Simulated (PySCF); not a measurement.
**C5H5N (pyridine) at 4 levels**

Wanted: a comparison of 4 runs (HF/3-21G, HF/def2-SVP, B3LYP/STO-3G, TPSS/def2-SVPD) of C5H5N (pyridine). 

Program for the calculation: PySCF 2.14.0.

## (1) The molecule

C5H5N has 11 atoms, charge 0, and is taken as a singlet. As SMILES, `c1ccncc1`. Geometry: relaxed at PBE0-D4/def2-TZVP.

Bond lengths: C1–C2 1.385 Å, C2–C3 1.387 Å, C3–N4 1.328 Å, N4–C5 1.328 Å, C1–C6 1.385 Å, C5–C6 1.387 Å, C1–H7 1.084 Å, C2–H8 1.083 Å, C3–H9 1.087 Å, C5–H10 1.087 Å, C6–H11 1.083 Å. Some angles: C1–C2–C3 118.4°, C2–C1–C6 118.5°, C2–C3–N4 123.7°, C3–N4–C5 117.3°, N4–C5–C6 123.7°, C1–C6–C5 118.4°, C1–C2–H8 121.3°, C3–C2–H8 120.3°, C2–C1–H7 120.7°, C6–C1–H7 120.7°.

## (2) Energy and forces at HF/3-21G (run 1)

run.py reads:

```python
import pyscf.grad
from pyscf import gto

mol = gto.M(
    atom='''
C   -0.667720  -0.765770  -0.614490
C   -0.421430  -0.964970   0.733820
C    0.365230  -0.040170   1.405070
N    0.898380   1.030300   0.826760
C    0.654450   1.209600  -0.466670
C   -0.117950   0.346400  -1.230180
H   -1.277400  -1.465020  -1.175580
H   -0.829020  -1.819610   1.260330
H    0.577170  -0.167840   2.463300
H    1.099920   2.091180  -0.919930
H   -0.281610   0.545900  -2.282410
''',
    basis='3-21g',
    max_memory=1860,
    verbose=3,
    charge=0,
)

mf = mol.RHF()
mf.conv_tol = 1e-10
mf.kernel()
if not mf.converged:
    mf = mf.newton().run(mf.mo_coeff, mf.mo_occ)

energy = mf.e_tot
print('E(%s) = %.9f' % ('HF', energy))
grad = mf.Gradients().kernel()
dip = mf.dip_moment()
pop, q = mf.mulliken_pop()
```

On the command line:

```
$ OMP_NUM_THREADS=1 python run.py
```

Standard output:

```text
converged SCF energy = -245.310941379586
[... 9 lines left out ...]
Dipole moment(X, Y, Z, Debye): -1.36780, -1.56869, -1.25878
[... 76 lines left out ...]
charge of   10H =      0.24797
```

It took 6.6 s on 1 thread of Intel Xeon at 2.50GHz (Skylake/Cascade Lake), shared host; peak memory 0.13 GiB.

## (3) Energy and forces at HF/def2-SVP (run 2)

run.py reads:

```python
import pyscf.grad
from pyscf import gto, scf

mol = gto.Mole()
mol.atom = '''
C       -0.667720      -0.765770      -0.614490
C       -0.421430      -0.964970       0.733820
C        0.365230      -0.040170       1.405070
N        0.898380       1.030300       0.826760
C        0.654450       1.209600      -0.466670
C       -0.117950       0.346400      -1.230180
H       -1.277400      -1.465020      -1.175580
H       -0.829020      -1.819610       1.260330
H        0.577170      -0.167840       2.463300
H        1.099920       2.091180      -0.919930
H       -0.281610       0.545900      -2.282410
'''
mol.basis = 'def2-svp'
mol.max_memory = 1860
mol.verbose = 4
mol.build()

mf = scf.RHF(mol)
mf.conv_tol = 1e-10
mf.kernel()
if not mf.converged:
    mf = mf.newton().run(mf.mo_coeff, mf.mo_occ)

e_final = mf.e_tot
print('Final energy', e_final)
grad = mf.Gradients().kernel()
mf.analyze()
```

On the command line:

```
$ OMP_NUM_THREADS=1 python run.py
```

Standard output:

```text
PySCF version 2.14.0

[... 85 lines left out ...]
One-electron Energy =                 -742.639419398137193
[... 15 lines left out ...]
MO #11  energy= -0.852525755544928 occ= 2
[... 13 lines left out ...]
MO #25  energy= 0.216101467945547  occ= 0
[... 13 lines left out ...]
MO #39  energy= 0.666197507267997  occ= 0
[... 13 lines left out ...]
MO #53  energy= 0.977327630821426  occ= 0
[... 13 lines left out ...]
MO #67  energy= 1.56453527582564   occ= 0
[... 13 lines left out ...]
MO #81  energy= 2.19918538633094   occ= 0
[... 13 lines left out ...]
MO #95  energy= 2.79927572294504   occ= 0
[... 13 lines left out ...]
MO #109 energy= 4.07045663964508   occ= 0
[... 123 lines left out ...]
Dipole moment(X, Y, Z, Debye): -1.29545, -1.48570, -1.19220
```

Wall time 29 s (1 thread of Intel Xeon at 2.50GHz (Skylake/Cascade Lake), shared host); peak memory 0.25 GiB.

Run 3 isn't shown in full; the table further down has it.

## (4) Energy and gradient at TPSS/def2-SVPD (run 4)

job.py reads:

```python
from pyscf import gto, dft

system = gto.Mole()
system.atom = '''
C     -1.261808    -1.447096    -1.161218
C     -0.796387    -1.823529     1.386719
C      0.690185    -0.075910     2.655197
N      1.697692     1.946985     1.562350
C      1.236731     2.285813    -0.881878
C     -0.222893     0.654601    -2.324703
H     -2.413936    -2.768487    -2.221524
H     -1.566621    -3.438565     2.381679
H      1.090693    -0.317172     4.654962
H      2.078548     3.951757    -1.738416
H     -0.532166     1.031601    -4.313130
'''
system.unit = 'bohr'
system.verbose = 4
system.basis = 'def2-svpd'
system.spin = 0
system.max_memory = 1860
system.build()

mf = dft.RKS(system, xc='tpss')
mf.conv_tol = 1e-10
mf.grids.level = 5
mf.kernel()
if not mf.converged:
    mf = mf.newton().run(mf.mo_coeff, mf.mo_occ)

energy = mf.e_tot
print(f'total energy: {energy:.8f} hartree')
grad = mf.nuc_grad_method().kernel()
dip = mf.dip_moment()
pop, q = mf.mulliken_pop()
```

On the command line:

```
$ OMP_NUM_THREADS=1 python job.py
```

Standard output:

```text
PySCF version 2.14.0

[... 80 lines left out ...]
converged SCF energy = -248.163884846469
total energy: -248.16388485 hartree
[... 12 lines left out ...]
Dipole moment(X, Y, Z, Debye): -1.24444, -1.42721, -1.14525
[... 172 lines left out ...]
charge of   10H =      0.08483
```

Run time: 4.2 min. Hardware: 1 thread of Intel Xeon at 2.50GHz (Skylake/Cascade Lake), shared host; peak memory 2 GiB.

## (5) All runs side by side

```
run           level  integration grid  energy (Eh)  dipole moment (D)  HOMO energy (eV)  LUMO energy (eV)  wall time
  1        HF/3-21G                 –  -245.310941               2.43             -9.66              3.51      6.6 s
  2     HF/def2-SVP                 –  -246.511543               2.30             -9.56              3.12       29 s
  3    B3LYP/STO-3G                 5  -245.174822               1.99             -4.55              1.82       28 s
  4  TPSS/def2-SVPD                 5  -248.163885               2.21             -5.95             -1.62    4.2 min
```

## (6) Outcome

| quantity | value |
| --- | --- |
| run 4: total energy | -248.16388 Eh |
| run 4: dipole moment | 2.21 D |
| run 4: HOMO energy | -5.95 eV |
| run 4: LUMO energy | -1.62 eV |
| run 4: HOMO–LUMO gap | 4.33 eV |
| run 4: largest force on an atom | 0.674 eV/Å |

What this shows: The dipole moment (its size) runs from 1.99 D (B3LYP/STO-3G) to 2.43 D (HF/3-21G). The two ends differ in method and basis. The HOMO–LUMO gap runs from 4.33 eV (TPSS/def2-SVPD) to 13.17 eV (HF/3-21G). Totals of different functionals can't be ranked against each other. In run 3 the basis is minimal, so the values are rough. All runs together took 5.3 min, the longest 4.2 min.
